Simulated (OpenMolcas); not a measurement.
**HCl (hydrogen chloride): levels of theory compared**

We compute a comparison of 3 runs (PBE/3-21G, UB3LYP/3-21G, CCSD(T)/3-21G) of HCl (hydrogen chloride). 

The calculation is run with OpenMolcas 26.06.

### 1 The structure to begin with

HCl: 2 atoms, total charge 0, spin state singlet. As SMILES, `Cl`. The Cl1–H2 distance was set to 2.558 Å, away from the relaxed value.

### 2 The energy at PBE/3-21G (run 1)

File calc.input:

```
&GATEWAY
  BasLib=$CurrDir
  Coord
  2
  angstrom
  Cl       1.638015      -0.535505       0.842408
  H       -0.546000       0.178500      -0.280800
  Basis=3-21G
  Group=NoSym

&SEWARD
  GridInput
  Grid=UltraFine
  End of Grid

&SCF
  KSDFT=PBE
  Thresholds=1e-10 1e-07 1e-07 1e-05
  PrOrbitals=1 1
```

The basis set 3-21G is read from a file made from the Basis Set Exchange's data (not shown).

The run is started by

```sh
$ export MOLCAS_MEM=1860
$ pymolcas calc.input > calc.log
```

The program printed:

```text
--- Start Module: gateway ---
[...]
--- Stop Module: gateway /rc=_RC_ALL_IS_WELL_ ---
--- Start Module: seward ---
[...]
      Basis functions           15
--- Stop Module: seward /rc=_RC_ALL_IS_WELL_ ---
--- Start Module: scf ---
[...]
       Convergence after  14 Iterations
[...]
::    Total KS-DFT energy                            -458.2398110396
[...]
      Total spin, S                                     0.0000000000
[...]
      Total electronic charge=   18.000000
      Total            charge=   -0.000000
[...]
      Dipole Moment (debye):
      Origin of the operator (angstrom)=    1.5768   -0.5155    0.8109
                   X= -1.9990E+00               Y=  6.5351E-01               Z= -1.0280E+00           Total=  2.3409E+00
      Quadrupole Moment (debye*angstrom):
[...]
--- Stop Module: scf /rc=_RC_ALL_IS_WELL_ ---
[...]
```

It took 3 s on 1 thread of Arm Neoverse V1, shared host; peak memory 0.37 GiB.

### 3 A single-point energy at UB3LYP/3-21G (run 2)

File calc.input:

```
>>> EXPORT MOLCAS_PRINT=2

&gateway
  baslib
  $CurrDir
  coord
  2
  angstrom
  Cl       1.638015      -0.535505       0.842408
  H       -0.546000       0.178500      -0.280800
  basis
  3-21G
  group
  NoSym

&seward
  gridinput
  Grid=UltraFine
  End of Grid

&scf
  uhf
  ksdft
  B3LYP
  thresholds
  1e-10 1e-07 1e-07 1e-05
  scramble
  0.25
  prorbitals
  1 1
```

The basis set 3-21G is read from a file made from the Basis Set Exchange's data (not shown).

The run is started by

```sh
$ export MOLCAS_MEM=1860
$ pymolcas calc.input > calc.log
```

The program printed:

```text
--- Start Module: gateway ---
[...]
--- Stop Module: gateway /rc=_RC_ALL_IS_WELL_ ---
--- Start Module: seward ---
[...]
      Basis functions           15
--- Stop Module: seward /rc=_RC_ALL_IS_WELL_ ---
--- Start Module: scf ---
[...]
       Convergence after  22 Iterations
[...]
::    Total KS-DFT energy                            -458.4623314070
[...]
      Total spin, S                                     0.4630189837
[...]
      Total electronic charge=   18.000000
      Total            charge=   -0.000000
[...]
      Dipole Moment (debye):
      Origin of the operator (angstrom)=    1.5768   -0.5155    0.8109
                   X= -1.3627E+00               Y=  4.4549E-01               Z= -7.0080E-01           Total=  1.5958E+00
      Quadrupole Moment (debye*angstrom):
[...]
--- Stop Module: scf /rc=_RC_ALL_IS_WELL_ ---
[...]
```

Run time: 5.4 s. Hardware: 1 thread of Arm Neoverse V1, shared host; peak memory 0.37 GiB.

### 4 The energy at CCSD(T)/3-21G (run 3)

File calc.inp:

```
* ClH CCSD(T)
>>> EXPORT MOLCAS_PRINT=2
&GATEWAY
BasLib=$CurrDir
Coord
2
angstrom
Cl       1.638015      -0.535505       0.842408
H       -0.546000       0.178500      -0.280800
Basis=3-21G
Group=NoSym
&SEWARD
&SCF
Thresholds=1e-10 1e-07 1e-07 1e-05
PrOrbitals=1 1
&RASSCF
FileOrb=$Project.ScfOrb
Spin=1
Nactel=0 0 0
Inactive=9
Ras2=0
OutOrbitals=Canonical
OrbListing=Nothing
&MOTRA
JobIph
Frozen=5
&CCSDT
CCT
Triples=2
Iterations=80
Accuracy=1e-08
Extrapolation=5 4
```

The basis set 3-21G is read from a file made from the Basis Set Exchange's data (not shown).

The run is started by

```sh
$ export MOLCAS_MEM=1860
$ pymolcas calc.inp > calc.log
```

The program printed:

```text
--- Start Module: gateway ---
[...]
--- Stop Module: gateway /rc=_RC_ALL_IS_WELL_ ---
[...]
      Basis functions           15
[...]
       Convergence after   9 Iterations
[...]
::    Total SCF energy                               -457.6901494342
[...]
      Total spin, S                                     0.0000000000
[...]
      Number of active orbitals                  0
[...]
      Spin quantum number                      0.0
[...]
      Active orbitals                            0
[...]
      Number of CSFs                             1
[...]
      Number of root(s) required                 1
[...]
      Convergence after  4 iterations
[...]
      Natural orbitals and occupation numbers for root  1
      ************************************************************************************************************************
      *                                                    Final results                                                     *
      ************************************************************************************************************************
[...]
::    RASSCF root number  1 Total energy:   -457.69014943
[...]
      Total electronic charge=   18.000000
      Total            charge=   -0.000000
[...]
      Dipole Moment (debye):
      Origin of the operator (angstrom)=    1.5768   -0.5155    0.8109
                   X= -2.7652E+00               Y=  9.0400E-01               Z= -1.4221E+00           Total=  3.2382E+00
      Quadrupole Moment (debye*angstrom):
[...]
--- Start Module: motra ---
[...]
      *** WARNING: Default frozen orbitals is overwritten by user input.
      *** Default values:   5
[...]
--- Stop Module: motra /rc=_RC_ALL_IS_WELL_ ---
--- Start Module: ccsdt ---
[...]
      Convergence after                    15  Iterations
      Total energy (diff) :    -457.82087210       0.00000000
[...]
 METHOD                       : CCSD+T(CCSD)+<T3(1)WT1> = CCSD(T)
[...]
       CCSD     =      -457.8208721038758
[...]
--- Stop Module: ccsdt /rc=_RC_ALL_IS_WELL_ ---
[...]
```

It took 2.1 s on 1 thread of Arm Neoverse V1, shared host; peak memory 0.37 GiB.

### 5 All runs side by side

```tsv
run	level	scramble	integration grid	energy (Eh)	dipole moment (D) of the reference	HOMO energy (eV)	LUMO energy (eV)	wall time
1	PBE/3-21G	–	UltraFine	-458.239811	2.34	-7.24	-6.77	3 s
2	UB3LYP/3-21G	0.25	UltraFine	-458.462331	1.60	-8.52	-5.98	5.4 s
3	CCSD(T)/3-21G	–	–	-457.824174	3.24	-11.42	-2.99	2.1 s
```

### 6 What came out

| quantity | value |
| --- | --- |
| run 3: total energy | -457.82417 Eh |
| run 3: dipole moment (mean-field density) | 3.24 D |
| run 3: HOMO energy (Hartree–Fock orbitals) | -11.42 eV |
| run 3: LUMO energy (Hartree–Fock orbitals) | -2.99 eV |
| run 3: HOMO–LUMO gap (Hartree–Fock orbitals) | 8.43 eV |
| run 3: correlation energy (5 core orbitals frozen) | -134.0 mEh |
| run 3: (T) correction | -3.30 mEh |

**Reading.** Totals of different functionals can't be ranked against each other. In runs 1, 3 a closed-shell determinant meets a far-stretched bond, which it describes badly. Spin contamination of the reference: run 2 ⟨S²⟩ = 0.68. Where it is this large, the reference is a mixture of spin states, and values that rest on it are in doubt. All runs together took 11 s, the longest 5.4 s.
